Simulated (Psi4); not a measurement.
# SO2 (sulfur dioxide) at MP3/def2-TZVPP

What is the energy change on altering one bond length of SO2 (sulfur dioxide) at MP3/def2-TZVPP? The job is set up through a Python script.

Program for the calculation: Psi4 1.11.

9 further runs of the same task are left out: 8 that didn't finish, 1 set aside as unsound or not needed.

## (1) The molecule

SO2 has 3 atoms, charge 0, and is taken as a singlet. As SMILES, `O=S=O`. The shape is that of a PBE0-D4/def2-TZVP optimisation.

Bond lengths: O1–S2 1.431 Å, S2–O3 1.431 Å. Angles: O1–S2–O3 118.9°.

## (2) The energy at MP3/def2-TZVPP

Input file o2s.xyz:

```xyz
3
O2S
O     -0.974420     0.645900    -0.459510
S      0.269520     0.357380     0.186790
O      0.704900    -1.003280     0.272720
```

Input file run.py:

```python
import psi4

psi4.set_memory(2200000000)
psi4.set_num_threads(1)
psi4.set_output_file('o2s.out', False)

with open('o2s.xyz') as f:
    atoms = ''.join(f.readlines()[2:])
molecule = psi4.geometry('0 1\n' + atoms + 'symmetry c1\nno_reorient\nno_com')

options = {'basis': 'def2-TZVPP', 'reference': 'rhf', 'puream': True, 'e_convergence': 1e-09, 'd_convergence': 1e-08, 'scf_type': 'pk', 'num_frozen_docc': 7, 'mp_type': 'conv'}
psi4.set_options(options)

energy_value = psi4.energy('mp3', molecule=molecule)
print(f'mp3 energy: {energy_value:.10f} Eh')
for k, v in sorted(psi4.core.scalar_variables().items()):
    print(f'{k:45s} {v:18.10f}')
```

The run is started by

```bash
python run.py
```

o2s.out:

```text
Psi4 1.11 release

   => Loading Basis Set <=

    Name: DEF2-TZVPP
    Role: ORBITAL
    Keyword: BASIS

         ---------------------------------------------------------
                                   SCF
                              RHF Reference
                        1 Threads,   2098 MiB Core
         ---------------------------------------------------------

  ==> Geometry <==

    Molecular point group: c1
    Full point group: C1

    Geometry (in Angstrom), charge = 0, multiplicity = 1:

       Center              X                  Y                   Z               Mass
    ------------   -----------------  -----------------  -----------------  -----------------
         O           -0.974420000000     0.645900000000    -0.459510000000    15.994914619570
         S            0.269520000000     0.357380000000     0.186790000000    31.972071174400
         O            0.704900000000    -1.003280000000     0.272720000000    15.994914619570

  Running in c1 symmetry.

  Rotational constants: A =      1.79281  B =      0.34691  C =      0.29067 [cm^-1]
  Rotational constants: A =  53747.07721  B =  10400.21748  C =   8714.02753 [MHz]
  Nuclear repulsion =  108.393821834018638

  Charge       = 0
  Multiplicity = 1
  Electrons    = 32
  Nalpha       = 16
  Nbeta        = 16

  ==> Algorithm <==

  SCF Algorithm Type is PK.
  DIIS enabled.
  MOM disabled.
  Fractional occupation disabled.
  Guess Type is SAD.
  Energy threshold   = 1.00e-09
  Density threshold  = 1.00e-08
  Integral threshold = 1.00e-12

  ==> Primary Basis <==

  Basis Set: DEF2-TZVPP
    Blend: DEF2-TZVPP
    Number of shells: 36
    Number of basis functions: 104
    Number of Cartesian functions: 120
    Spherical Harmonics?: true
    Max angular momentum: 3

  ==> Integral Setup <==

  Using in-core PK algorithm.
   Calculation information:
      Number of atoms:                   3
      Number of AO shells:              36
      Number of primitives:             67
      Number of atomic orbitals:       120
      Number of basis functions:       104

      Integral cutoff                 1.00e-12
      Number of threads:                 1

  Performing in-core PK
  Using 29817060 doubles for integral storage.
  We computed 206318 shell quartets total.
  Whereas there are 222111 unique shell quartets.

  ==> DiskJK: Disk-Based J/K Matrices <==

    J tasked:                  Yes
    K tasked:                  Yes
    wK tasked:                  No
    Memory [MiB]:             1573
    Schwarz Cutoff:          1E-12

  Minimum eigenvalue in the overlap matrix is 1.9082182442E-03.
  Reciprocal condition number of the overlap matrix is 4.1074296832E-04.
    Using symmetric orthogonalization.

  ==> Pre-Iterations <==

  SCF Guess: Superposition of Atomic Densities via on-the-fly atomic UHF (no occupation information).

   -------------------------
    Irrep   Nso     Nmo
   -------------------------
     A        104     104
   -------------------------
    Total     104     104
   -------------------------

  ==> Iterations <==

                        Total Energy        Delta E     RMS |[F,P]|

   @RHF iter SAD:  -546.99071398324918   -5.46991e+02   0.00000e+00
   @RHF iter   1:  -547.17225949994713   -1.81546e-01   5.56499e-03 ADIIS/DIIS
   @RHF iter   2:  -547.23131360608124   -5.90541e-02   4.40475e-03 ADIIS/DIIS
   @RHF iter   3:  -547.30225228118684   -7.09387e-02   3.77566e-04 ADIIS/DIIS
   @RHF iter   4:  -547.30302173234747   -7.69451e-04   8.45198e-05 DIIS
   @RHF iter   5:  -547.30309903258308   -7.73002e-05   2.13934e-05 DIIS
   @RHF iter   6:  -547.30310565042691   -6.61784e-06   8.98849e-06 DIIS
   @RHF iter   7:  -547.30310701575490   -1.36533e-06   2.58835e-06 DIIS
   @RHF iter   8:  -547.30310712706739   -1.11312e-07   4.72590e-07 DIIS
   @RHF iter   9:  -547.30310712991218   -2.84479e-09   6.26685e-08 DIIS
   @RHF iter  10:  -547.30310712995470   -4.25189e-11   2.02286e-08 DIIS
   @RHF iter  11:  -547.30310712995811   -3.41061e-12   1.32058e-08 DIIS
   @RHF iter  12:  -547.30310712995936   -1.25056e-12   3.57401e-09 DIIS
  Energy and wave function converged.

  ==> Post-Iterations <==

    Orbital Energies [Eh]
    ---------------------

    Doubly Occupied:

       1A    -92.167600     2A    -20.621986     3A    -20.621954
       4A     -9.149501     5A     -6.831249     6A     -6.830949
       7A     -6.829161     8A     -1.502209     9A     -1.399002
      10A     -0.866036    11A     -0.698228    12A     -0.692349
      13A     -0.662962    14A     -0.542530    15A     -0.521943
      16A     -0.495597

    Virtual:

      17A      0.015578    18A      0.191836    19A      0.193024
      20A      0.351913    21A      0.364961    22A      0.445074
      23A      0.479689    24A      0.522569    25A      0.535214
      26A      0.551506    27A      0.595052    28A      0.603314
      29A      0.625335    30A      0.636648    31A      0.675640
      32A      0.713948    33A      0.829134    34A      0.863350
      35A      1.044969    36A      1.103572    37A      1.501995
      38A      1.519423    39A      1.582434    40A      1.587121
      41A      1.653653    42A      1.682304    43A      1.707689
      44A      1.730066    45A      1.774435    46A      1.818269
      47A      1.846844    48A      1.931153    49A      1.961956
      50A      1.996053    51A      2.061388    52A      2.086189
      53A      2.190290    54A      2.335034    55A      2.463175
      56A      2.469363    57A      2.528362    58A      2.555810
      59A      2.576050    60A      2.704545    61A      2.738554
      62A      3.151265    63A      3.179559    64A      3.183760
      65A      3.186352    66A      3.230073    67A      3.357311
      68A      3.848464    69A      4.387092    70A      5.502414
      71A      5.515979    72A      5.518251    73A      5.522257
      74A      5.528090    75A      5.584744    76A      5.598931
      77A      5.619901    78A      5.669528    79A      5.734413
      80A      5.816931    81A      6.010284    82A      6.016654
      83A      6.062177    84A      6.704378    85A      6.757308
      86A      6.765394    87A      6.784923    88A      6.993821
      89A      7.019419    90A      7.114328    91A      7.114852
      92A      7.263125    93A      7.305089    94A      7.343053
      95A      7.397556    96A      7.559354    97A      7.775906
      98A      8.246901    99A      9.380972   100A      9.739318
     101A     10.658880   102A     22.678356   103A     44.753240
     104A     45.025124

    Final Occupation by Irrep:
              A
    DOCC [    16 ]
    NA   [    16 ]
    NB   [    16 ]

  @RHF Final Energy:  -547.30310712995936

   => Energetics <=

    Nuclear Repulsion Energy =            108.3938218340186381
    One-Electron Energy =                -970.5273477790126435
    Two-Electron Energy =                 314.8304188150347613
    Total Energy =                       -547.3031071299592440

Computation Completed

Properties will be evaluated at   0.000000,   0.000000,   0.000000 [a0]

Properties computed using the SCF density matrix

 Multipole Moments:

 ------------------------------------------------------------------------------------
     Multipole            Electronic (a.u.)      Nuclear  (a.u.)        Total (a.u.)
 ------------------------------------------------------------------------------------

 L = 1.  Multiply by 2.5417464519 to convert [e a0] to [Debye]
 Dipole X            :         -3.6138012            4.0745519            0.4607507
 Dipole Y            :         -4.7918521            5.4028026            0.6109505
 Dipole Z            :         -2.5045336            2.8238555            0.3193219
 Magnitude           :                                                    0.8291672

 ------------------------------------------------------------------------------------

	total time  =          7 seconds =       0.12 minutes
 MINTS: Wrapper to libmints.

   Calculation information:
      Number of threads:                 1
      Number of atoms:                   3
      Number of AO shells:              36
      Number of SO shells:              36
      Number of primitives:             67
      Number of atomic orbitals:       120
      Number of basis functions:       104

      Number of irreps:                  1
      Integral cutoff                 1.00e-12
      Number of functions per irrep: [ 104 ]

 OEINTS: Overlap, kinetic, potential, dipole, and quadrupole integrals
         stored in file 35.

      Computing two-electron integrals...done
      Computed 13829562 non-zero two-electron integrals.
        Stored in file 33.

  Module OCC Options:
  ----------------------------------------------------------------------------
  ACTIVE                        => (empty)
  BASIS_RELATIVISTIC            => (empty)
  BENCH                         => (empty)
  CACHELEVEL                    => (empty)
  CCL_ENERGY                    => (empty)
  CC_MAXITER                    => (empty)
  CC_TYPE                       => (empty)
  CEPA_OS_SCALE                 => (empty)
  CEPA_SOS_SCALE                => (empty)
  CEPA_SS_SCALE                 => (empty)
  CEPA_TYPE                     => (empty)
  CI_TYPE                       => (empty)
  CUBEPROP_BASIS_FUNCTIONS      => (empty)
  CUBEPROP_FILEPATH             => (empty)
  CUBEPROP_ISOCONTOUR_THRESHOLD => (empty)
  CUBEPROP_ORBITALS             => (empty)
  CUBEPROP_TASKS                => (empty)
  CUBIC_BASIS_TOLERANCE         => (empty)
  CUBIC_BLOCK_MAX_POINTS        => (empty)
  CUBIC_GRID_OVERAGE            => (empty)
  CUBIC_GRID_SPACING            => (empty)
  CUTOFF                        => (empty)
  DDX                           => (empty)
  DEBUG                         => (empty)
  DERTYPE                       => (empty)
  DF_BASIS_CC                   => (empty)
  DIE_IF_NOT_CONVERGED          => (empty)
  DIIS_MAX_VECS                 => (empty)
  DIIS_MIN_VECS                 => (empty)
  DKH_ORDER                     => (empty)
  DOCC                          => (empty)
  DO_DIIS                       => (empty)
  DO_LEVEL_SHIFT                => (empty)
  DO_SCS                        => (empty)
  DO_SOS                        => (empty)
  E3_SCALE                      => (empty)
  EA_POLES                      => (empty)
  EKT_EA                        => (empty)
  EKT_IP                        => (empty)
  EP_EA_POLES                   => (empty)
  EP_IP_POLES                   => (empty)
  EP_MAXITER                    => (empty)
  EXTERNAL_POTENTIAL_SYMMETRY   => (empty)
  E_CONVERGENCE                 => 1e-09           !
  FREEZE_CORE                   => (empty)
  FREEZE_CORE_POLICY            => (empty)
  FROZEN_DOCC                   => (empty)
  FROZEN_UOCC                   => (empty)
  INTEGRAL_PACKAGE              => (empty)
  IP_POLES                      => (empty)
  LEVEL_SHIFT                   => (empty)
  LITERAL_CFOUR                 => (empty)
  LS_THC_BASIS_TOLERANCE        => (empty)
  LS_THC_DF                     => (empty)
  LS_THC_PRUNING_SCHEME         => (empty)
  LS_THC_RADIAL_POINTS          => (empty)
  LS_THC_SPHERICAL_POINTS       => (empty)
  LS_THC_S_EPSILON              => (empty)
  LS_THC_WEIGHTS_TOLERANCE      => (empty)
  MAT_NUM_COLUMN_PRINT          => (empty)
  MAX_MOGRAD_CONVERGENCE        => (empty)
  MAX_RADIAL_MOMENT             => (empty)
  MBIS_D_CONVERGENCE            => (empty)
  MBIS_MAXITER                  => (empty)
  MBIS_PRUNING_SCHEME           => (empty)
  MBIS_RADIAL_POINTS            => (empty)
  MBIS_SPHERICAL_POINTS         => (empty)
  MOGRAD_DAMPING                => (empty)
  MOLDEN_WITH_VIRTUAL           => (empty)
  MO_MAXITER                    => (empty)
  MO_READ                       => (empty)
  MO_STEP_MAX                   => (empty)
  MO_WRITE                      => (empty)
  MP2_OS_SCALE                  => (empty)
  MP2_SOS_SCALE                 => (empty)
  MP2_SOS_SCALE2                => (empty)
  MP2_SS_SCALE                  => (empty)
  MP2_TYPE                      => (empty)
  MP_TYPE                       => CONV            !
  NAT_ORBS                      => (empty)
  NUM_FROZEN_DOCC               => 7               !
  NUM_FROZEN_UOCC               => (empty)
  NUM_GPUS                      => (empty)
  OCC_ORBS_PRINT                => (empty)
  OEPROP                        => (empty)
  OPT_METHOD                    => (empty)
  ORBITAL_OPTIMIZER_PACKAGE     => (empty)
  ORB_OPT                       => FALSE           !
  ORB_RESP_SOLVER               => (empty)
  ORTH_TYPE                     => (empty)
  OS_SCALE                      => (empty)
  PARENT_SYMMETRY               => (empty)
  PCG_BETA_TYPE                 => (empty)
  PCG_CONVERGENCE               => (empty)
  PCG_MAXITER                   => (empty)
  PCM                           => (empty)
  PE                            => (empty)
  PRINT                         => (empty)
  PRINT_NOONS                   => (empty)
  PROPERTIES                    => (empty)
  PROPERTIES_ORIGIN             => (empty)
  PUREAM                        => TRUE            !
  QC_MODULE                     => (empty)
  RAS1                          => (empty)
  RAS2                          => (empty)
  RAS3                          => (empty)
  RAS4                          => (empty)
  RELATIVISTIC                  => (empty)
  RELAXED                       => (empty)
  REMP_A                        => (empty)
  RESTRICTED_DOCC               => (empty)
  RESTRICTED_UOCC               => (empty)
  RMS_MOGRAD_CONVERGENCE        => (empty)
  R_CONVERGENCE                 => (empty)
  SCF_TYPE                      => PK              !
  SCREENING                     => (empty)
  SCS_TYPE                      => (empty)
  SOCC                          => (empty)
  SOS_TYPE                      => (empty)
  SPIN_SCALE_TYPE               => NONE            !
  SS_SCALE                      => (empty)
  SYMMETRIZE                    => (empty)
  TPDM_ABCD_TYPE                => (empty)
  WFN                           => (empty)
  WFN_TYPE                      => OMP3            !
  WRITER_FILE_LABEL             => (empty)
  ZORA_BASIS_TOLERANCE          => (empty)
  ZORA_NR_DEBUG                 => (empty)
  ZORA_PRUNING_SCHEME           => (empty)
  ZORA_RADIAL_POINTS            => (empty)
  ZORA_SPHERICAL_POINTS         => (empty)

 ==============================================================================
 ==============================================================================
 ==============================================================================

                             MP3

 ==============================================================================
 ==============================================================================
 ==============================================================================

	MO spaces per irreps...

	IRREP   FC    OCC   VIR  FV
	==============================
	   A     7     9    88    0
	==============================

	Computing MP2 energy using SCF MOs (Canonical MP2)...
	==============================================================================
	Nuclear Repulsion Energy (a.u.)    :   108.39382183401864
	SCF Energy (a.u.)                  :  -547.30310712995936
	REF Energy (a.u.)                  :  -547.30310712995936
	Alpha-Alpha Contribution (a.u.)    :    -0.08730808299398
	Alpha-Beta Contribution (a.u.)     :    -0.47922459574956
	Beta-Beta Contribution (a.u.)      :    -0.08730808299398
	Scaled_SS Correlation Energy (a.u.):    -0.05820538866265
	Scaled_OS Correlation Energy (a.u.):    -0.57506951489947
	SCS-MP2 Total Energy (a.u.)        :  -547.93638203352145
	SOS-MP2 Total Energy (a.u.)        :  -547.92609910443377
	SCSN-MP2 Total Energy (a.u.)       :  -547.61043158209816
	SCS-MP2-VDW Total Energy (a.u.)    :  -548.00382269551278
	SOS-PI-MP2 Total Energy (a.u.)     :  -547.97402156400869
	MP2 Correlation Energy (a.u.)      :    -0.65384076173752
	MP2 Total Energy (a.u.)            :  -547.95694789169693
	==============================================================================

	Computing MP3 energy using SCF MOs (Canonical MP3)...
	==============================================================================
	Nuclear Repulsion Energy (a.u.)    :   108.39382183401864
	SCF Energy (a.u.)                  :  -547.30310712995936
	REF Energy (a.u.)                  :  -547.30310712995936
	Alpha-Alpha Contribution (a.u.)    :    -0.07559135618040
	Alpha-Beta Contribution (a.u.)     :    -0.48676207440030
	Beta-Beta Contribution (a.u.)      :    -0.07559135618040
	MP2.5 Correlation Energy (a.u.)    :    -0.64589277424932
	MP2.5 Total Energy (a.u.)          :  -547.94899990420868
	SCS-MP3 Total Energy (a.u.)        :  -547.93240803977733
	3rd Order Energy (a.u.)            :     0.01589597497650
	MP3 Correlation Energy (a.u.)      :    -0.63794478676111
	MP3 Total Energy (a.u.)            :  -547.94105191672043
	==============================================================================

	total time  =         16 seconds =       0.27 minutes
```

Run time: 30 s. Hardware: 1 thread of Intel Xeon at 2.50GHz (Skylake/Cascade Lake), shared host; peak memory 1.1 GiB.

(Continued in part 2 of 2.)
